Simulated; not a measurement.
**Molecular dynamics of C$_{3}$H$_{6}$O$_{2}$**

Input file:

```yaml
crystal:
  periodic: [false, false, false]
  atoms:
    - { symbol: C, position_ang: [-0.267612, 0.191789, -3.184413] }
    - { symbol: O, position_ang: [-1.194529, 0.826633, -3.410831] }
    - { symbol: C, position_ang: [0.080005, -0.782031, 1.376126] }
    - { symbol: C, position_ang: [0.591267, 0.206541, 0.302556] }
    - { symbol: O, position_ang: [-0.455558, 0.723848, -0.529719] }
    - { symbol: H, position_ang: [0.916343, -1.186032, 1.938211] }
    - { symbol: H, position_ang: [-0.454833, -1.603986, 0.910221] }
    - { symbol: H, position_ang: [-0.590778, -0.283749, 2.070652] }
    - { symbol: H, position_ang: [1.287898, -0.309182, -0.364115] }
    - { symbol: H, position_ang: [1.143744, 1.018994, 0.791005] }
    - { symbol: H, position_ang: [-1.055949, 1.197274, 0.100206] }
magnetization:
  spin_polarized: true
basis:
  gaussian: { orbitals: STO-3G }
hamiltonian:
  xc: hf
md:
  timestep: 0.5
  n_steps: 150
  ensemble: nvt_langevin
  temperature: 300.0
  initial_velocities: maxwell_boltzmann
  seed: 401357
  friction: 0.02
```

Launched with:

```bash
$ dft run input.yaml --threads 1 --pin off --max-ram 2048MiB --backend cpu --events-out ev --progress --plain --runs-dir out
```

It starts from a relaxed structure.

Output, in part (one step line in 2, the closing report, with atoms numbered from 0):

```
md step     0: t =     0.00 fs  T =   272.7 K  F+E_penalty+E_count = -7166.40494518 eV  E_kin = 0.387780 eV  (37 SCF iters)
md step     2: t =     1.00 fs  T =   248.0 K  F+E_penalty+E_count = -7166.37686280 eV  E_kin = 0.352603 eV  (33 SCF iters)
md step     4: t =     2.00 fs  T =   232.6 K  F+E_penalty+E_count = -7166.30693040 eV  E_kin = 0.330699 eV  (33 SCF iters)
md step     6: t =     3.00 fs  T =   166.1 K  F+E_penalty+E_count = -7166.23830692 eV  E_kin = 0.236175 eV  (33 SCF iters)
md step     8: t =     4.00 fs  T =   142.5 K  F+E_penalty+E_count = -7166.18932886 eV  E_kin = 0.202652 eV  (34 SCF iters)
md step    10: t =     5.00 fs  T =   148.7 K  F+E_penalty+E_count = -7166.16300902 eV  E_kin = 0.211489 eV  (33 SCF iters)
md step    12: t =     6.00 fs  T =   142.5 K  F+E_penalty+E_count = -7166.16327856 eV  E_kin = 0.202583 eV  (34 SCF iters)
md step    14: t =     7.00 fs  T =   166.0 K  F+E_penalty+E_count = -7166.18701037 eV  E_kin = 0.236071 eV  (34 SCF iters)
md step    16: t =     8.00 fs  T =   209.7 K  F+E_penalty+E_count = -7166.22946857 eV  E_kin = 0.298193 eV  (33 SCF iters)
md step    18: t =     9.00 fs  T =   202.4 K  F+E_penalty+E_count = -7166.27138046 eV  E_kin = 0.287801 eV  (33 SCF iters)
md step    20: t =    10.00 fs  T =   223.9 K  F+E_penalty+E_count = -7166.28827607 eV  E_kin = 0.318329 eV  (33 SCF iters)
md step    22: t =    11.00 fs  T =   227.0 K  F+E_penalty+E_count = -7166.27792213 eV  E_kin = 0.322721 eV  (55 SCF iters)
md step    24: t =    12.00 fs  T =   188.3 K  F+E_penalty+E_count = -7166.25783334 eV  E_kin = 0.267701 eV  (33 SCF iters)
md step    26: t =    13.00 fs  T =   161.1 K  F+E_penalty+E_count = -7166.23586872 eV  E_kin = 0.229006 eV  (33 SCF iters)
md step    28: t =    14.00 fs  T =   157.9 K  F+E_penalty+E_count = -7166.22133788 eV  E_kin = 0.224524 eV  (33 SCF iters)
md step    30: t =    15.00 fs  T =   162.3 K  F+E_penalty+E_count = -7166.22368463 eV  E_kin = 0.230702 eV  (33 SCF iters)
md step    32: t =    16.00 fs  T =   177.5 K  F+E_penalty+E_count = -7166.25249848 eV  E_kin = 0.252441 eV  (33 SCF iters)
md step    34: t =    17.00 fs  T =   208.4 K  F+E_penalty+E_count = -7166.27268711 eV  E_kin = 0.296346 eV  (33 SCF iters)
md step    36: t =    18.00 fs  T =   173.8 K  F+E_penalty+E_count = -7166.27092061 eV  E_kin = 0.247153 eV  (33 SCF iters)
md step    38: t =    19.00 fs  T =   164.9 K  F+E_penalty+E_count = -7166.26378238 eV  E_kin = 0.234502 eV  (33 SCF iters)
md step    40: t =    20.00 fs  T =   137.0 K  F+E_penalty+E_count = -7166.25781985 eV  E_kin = 0.194845 eV  (33 SCF iters)
md step    42: t =    21.00 fs  T =   121.1 K  F+E_penalty+E_count = -7166.24588458 eV  E_kin = 0.172202 eV  (33 SCF iters)
md step    44: t =    22.00 fs  T =    99.8 K  F+E_penalty+E_count = -7166.22696220 eV  E_kin = 0.141896 eV  (33 SCF iters)
md step    46: t =    23.00 fs  T =   122.4 K  F+E_penalty+E_count = -7166.22907299 eV  E_kin = 0.173967 eV  (33 SCF iters)
md step    48: t =    24.00 fs  T =   125.4 K  F+E_penalty+E_count = -7166.26317788 eV  E_kin = 0.178285 eV  (33 SCF iters)
md step    50: t =    25.00 fs  T =   150.0 K  F+E_penalty+E_count = -7166.29372438 eV  E_kin = 0.213265 eV  (33 SCF iters)
md step    52: t =    26.00 fs  T =   179.6 K  F+E_penalty+E_count = -7166.31238527 eV  E_kin = 0.255336 eV  (33 SCF iters)
md step    54: t =    27.00 fs  T =   206.7 K  F+E_penalty+E_count = -7166.31272026 eV  E_kin = 0.293926 eV  (33 SCF iters)
md step    56: t =    28.00 fs  T =   205.7 K  F+E_penalty+E_count = -7166.30796421 eV  E_kin = 0.292529 eV  (55 SCF iters)
md step    58: t =    29.00 fs  T =   195.1 K  F+E_penalty+E_count = -7166.29991592 eV  E_kin = 0.277410 eV  (32 SCF iters)
md step    60: t =    30.00 fs  T =   182.8 K  F+E_penalty+E_count = -7166.25750607 eV  E_kin = 0.259877 eV  (32 SCF iters)
md step    62: t =    31.00 fs  T =   143.8 K  F+E_penalty+E_count = -7166.20642984 eV  E_kin = 0.204446 eV  (33 SCF iters)
md step    64: t =    32.00 fs  T =   128.8 K  F+E_penalty+E_count = -7166.18761156 eV  E_kin = 0.183140 eV  (33 SCF iters)
md step    66: t =    33.00 fs  T =   162.7 K  F+E_penalty+E_count = -7166.17851597 eV  E_kin = 0.231287 eV  (33 SCF iters)
md step    68: t =    34.00 fs  T =   129.2 K  F+E_penalty+E_count = -7166.15842307 eV  E_kin = 0.183746 eV  (34 SCF iters)
md step    70: t =    35.00 fs  T =   152.4 K  F+E_penalty+E_count = -7166.15002838 eV  E_kin = 0.216710 eV  (34 SCF iters)
md step    72: t =    36.00 fs  T =   181.0 K  F+E_penalty+E_count = -7166.19042837 eV  E_kin = 0.257404 eV  (33 SCF iters)
md step    74: t =    37.00 fs  T =   208.2 K  F+E_penalty+E_count = -7166.24076533 eV  E_kin = 0.296004 eV  (34 SCF iters)
md step    76: t =    38.00 fs  T =   217.2 K  F+E_penalty+E_count = -7166.24334685 eV  E_kin = 0.308827 eV  (34 SCF iters)
md step    78: t =    39.00 fs  T =   209.9 K  F+E_penalty+E_count = -7166.22878523 eV  E_kin = 0.298382 eV  (33 SCF iters)
md step    80: t =    40.00 fs  T =   193.9 K  F+E_penalty+E_count = -7166.22248411 eV  E_kin = 0.275712 eV  (33 SCF iters)
md step    82: t =    41.00 fs  T =   177.0 K  F+E_penalty+E_count = -7166.20189911 eV  E_kin = 0.251680 eV  (33 SCF iters)
md step    84: t =    42.00 fs  T =   137.9 K  F+E_penalty+E_count = -7166.18453441 eV  E_kin = 0.196140 eV  (33 SCF iters)
md step    86: t =    43.00 fs  T =   138.5 K  F+E_penalty+E_count = -7166.19480294 eV  E_kin = 0.196906 eV  (33 SCF iters)
md step    88: t =    44.00 fs  T =   185.4 K  F+E_penalty+E_count = -7166.22465986 eV  E_kin = 0.263655 eV  (33 SCF iters)
md step    90: t =    45.00 fs  T =   208.8 K  F+E_penalty+E_count = -7166.24570924 eV  E_kin = 0.296928 eV  (55 SCF iters)
md step    92: t =    46.00 fs  T =   220.2 K  F+E_penalty+E_count = -7166.26530461 eV  E_kin = 0.313094 eV  (33 SCF iters)
md step    94: t =    47.00 fs  T =   280.5 K  F+E_penalty+E_count = -7166.29046429 eV  E_kin = 0.398805 eV  (33 SCF iters)
md step    96: t =    48.00 fs  T =   262.9 K  F+E_penalty+E_count = -7166.27960853 eV  E_kin = 0.373764 eV  (34 SCF iters)
md step    98: t =    49.00 fs  T =   240.3 K  F+E_penalty+E_count = -7166.24273085 eV  E_kin = 0.341671 eV  (33 SCF iters)
md step   100: t =    50.00 fs  T =   212.6 K  F+E_penalty+E_count = -7166.20253236 eV  E_kin = 0.302292 eV  (33 SCF iters)
md step   102: t =    51.00 fs  T =   194.6 K  F+E_penalty+E_count = -7166.20464697 eV  E_kin = 0.276761 eV  (33 SCF iters)
md step   104: t =    52.00 fs  T =   199.5 K  F+E_penalty+E_count = -7166.23054422 eV  E_kin = 0.283653 eV  (34 SCF iters)
md step   106: t =    53.00 fs  T =   193.8 K  F+E_penalty+E_count = -7166.24521886 eV  E_kin = 0.275578 eV  (33 SCF iters)
md step   108: t =    54.00 fs  T =   199.3 K  F+E_penalty+E_count = -7166.24868114 eV  E_kin = 0.283372 eV  (33 SCF iters)
md step   110: t =    55.00 fs  T =   186.5 K  F+E_penalty+E_count = -7166.25922969 eV  E_kin = 0.265126 eV  (33 SCF iters)
md step   112: t =    56.00 fs  T =   176.5 K  F+E_penalty+E_count = -7166.27043531 eV  E_kin = 0.250991 eV  (33 SCF iters)
md step   114: t =    57.00 fs  T =   146.4 K  F+E_penalty+E_count = -7166.25721667 eV  E_kin = 0.208155 eV  (33 SCF iters)
md step   116: t =    58.00 fs  T =   154.2 K  F+E_penalty+E_count = -7166.23343654 eV  E_kin = 0.219249 eV  (33 SCF iters)
md step   118: t =    59.00 fs  T =   148.5 K  F+E_penalty+E_count = -7166.22323277 eV  E_kin = 0.211189 eV  (33 SCF iters)
md step   120: t =    60.00 fs  T =   178.2 K  F+E_penalty+E_count = -7166.24342549 eV  E_kin = 0.253446 eV  (33 SCF iters)
md step   122: t =    61.00 fs  T =   196.2 K  F+E_penalty+E_count = -7166.28196243 eV  E_kin = 0.278993 eV  (33 SCF iters)
md step   124: t =    62.00 fs  T =   210.1 K  F+E_penalty+E_count = -7166.29830277 eV  E_kin = 0.298742 eV  (56 SCF iters)
md step   126: t =    63.00 fs  T =   213.9 K  F+E_penalty+E_count = -7166.29075017 eV  E_kin = 0.304186 eV  (33 SCF iters)
md step   128: t =    64.00 fs  T =   191.3 K  F+E_penalty+E_count = -7166.27713975 eV  E_kin = 0.271975 eV  (33 SCF iters)
md step   130: t =    65.00 fs  T =   195.8 K  F+E_penalty+E_count = -7166.27536111 eV  E_kin = 0.278436 eV  (34 SCF iters)
md step   132: t =    66.00 fs  T =   197.4 K  F+E_penalty+E_count = -7166.26076104 eV  E_kin = 0.280744 eV  (33 SCF iters)
md step   134: t =    67.00 fs  T =   166.7 K  F+E_penalty+E_count = -7166.21761838 eV  E_kin = 0.237036 eV  (33 SCF iters)
md step   136: t =    68.00 fs  T =   159.1 K  F+E_penalty+E_count = -7166.18462513 eV  E_kin = 0.226203 eV  (33 SCF iters)
md step   138: t =    69.00 fs  T =   193.7 K  F+E_penalty+E_count = -7166.19429889 eV  E_kin = 0.275348 eV  (33 SCF iters)
md step   140: t =    70.00 fs  T =   198.8 K  F+E_penalty+E_count = -7166.22142690 eV  E_kin = 0.282682 eV  (33 SCF iters)
md step   142: t =    71.00 fs  T =   170.4 K  F+E_penalty+E_count = -7166.24121783 eV  E_kin = 0.242337 eV  (33 SCF iters)
md step   144: t =    72.00 fs  T =   175.5 K  F+E_penalty+E_count = -7166.25340066 eV  E_kin = 0.249517 eV  (33 SCF iters)
md step   146: t =    73.00 fs  T =   171.8 K  F+E_penalty+E_count = -7166.26419915 eV  E_kin = 0.244208 eV  (33 SCF iters)
md step   148: t =    74.00 fs  T =   163.1 K  F+E_penalty+E_count = -7166.26561914 eV  E_kin = 0.231938 eV  (33 SCF iters)
md step   150: t =    75.00 fs  T =   158.5 K  F+E_penalty+E_count = -7166.25124047 eV  E_kin = 0.225313 eV  (56 SCF iters)
Total energy: -7166.25124047 eV, -263.3548756278 hartree
Atom 0 at    -0.477229     0.421337    -3.247838 Å, force    -0.213488     0.130553    -0.149901 eV/Å
Atom 1 at    -1.409752     1.044592    -3.493720 Å, force     0.256857    -0.158488     0.161738 eV/Å
Atom 2 at     0.001447    -0.813871     1.459577 Å, force     0.243409    -0.324439     0.662951 eV/Å
Atom 3 at     0.588744     0.253709     0.509748 Å, force     0.346672    -0.704557     0.217753 eV/Å
Atom 4 at    -0.355473     0.717422    -0.462095 Å, force    -0.835672     0.955450     1.406228 eV/Å
Atom 5 at     0.834521    -1.230501     2.060696 Å, force    -0.824497    -0.128761    -0.818051 eV/Å
Atom 6 at    -0.522930    -1.573927     0.855170 Å, force     0.625041     0.258750     0.684001 eV/Å
Atom 7 at    -0.695702    -0.404383     2.183424 Å, force    -0.254183     0.204183    -0.177746 eV/Å
Atom 8 at     1.370782    -0.278119    -0.018774 Å, force     0.490528     0.235466    -0.558272 eV/Å
Atom 9 at     1.063237     1.063789     1.087030 Å, force    -0.275008    -0.061044    -0.237563 eV/Å
Atom 10 at    -1.018247     1.182146     0.146794 Å, force     0.440341    -0.407113    -1.191138 eV/Å
Dipole moment:    -0.012967     0.032900     0.339509 e Å
```

All steps were run. The mean temperature of the second half is 37 % below the set value. A run of 0.075 ps of so small a system gives no equilibrium averages. Limits of this set-up: minimal basis.

The same pairs are bonded in the first frame and the last. Pairs count as bonded within 1.25 times the sum of covalent radii (0.12 Å more for H–H).

Last frame:

```xyz
11
Properties=species:S:1:pos:R:3
C -0.477 0.421 -3.248
O -1.410 1.045 -3.494
C 0.001 -0.814 1.460
C 0.589 0.254 0.510
O -0.355 0.717 -0.462
H 0.835 -1.230 2.061
H -0.523 -1.574 0.855
H -0.696 -0.404 2.183
H 1.371 -0.278 -0.019
H 1.063 1.064 1.087
H -1.018 1.182 0.147
```

Time of the run: 5.1 min on 1 thread of AMD EPYC (Zen 3) (shared host), peak memory 0.092 GiB.
